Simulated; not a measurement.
Input:

```yaml
crystal:
  periodic: [false, false, false]
  atoms:
    - { symbol: Si, position_ang: [0.0, 0.0, 0.0] }
    - { symbol: H, position_ang: [0.0, 0.0, 1.71] }
    - { symbol: H, position_ang: [1.3768, 0.0, -0.4862] }
    - { symbol: H, position_ang: [-0.6877, 1.1914, -0.4862] }
    - { symbol: H, position_ang: [-0.6877, -1.1914, -0.4862] }
    - { symbol: Cl, position_ang: [0.0, 0.0, 3.38] }
magnetization:
  spin_polarized: true
  initial_magnetization: 1
basis:
  gaussian: { orbitals: def2-SVP }
hamiltonian:
  xc: pbe0
  dispersion: d4
relax:
  f_tol: 0.15
  max_steps: 25
  restrain:
    - { distance: [1, 5], at: 1.37, k: 30.0 }
    - { distance: [0, 1], at: 2.66, k: 30.0 }
output:
  orbitals: {}
```

Run as:

```bash
$ dft run input.yaml --threads 2 --pin off --max-ram 3072MiB --backend cpu --events-out ev --progress --plain --runs-dir out
```

Hardware: 2 threads of Intel(R) Xeon(R) Platinum 8259CL CPU @ 2.50GHz (Skylake/Cascade Lake), with other jobs on the host.

Problem. Roughly how long does this run take, and how much memory?

Solution. 11 s, with a peak of 0.15 GiB, for 6 ionic steps.
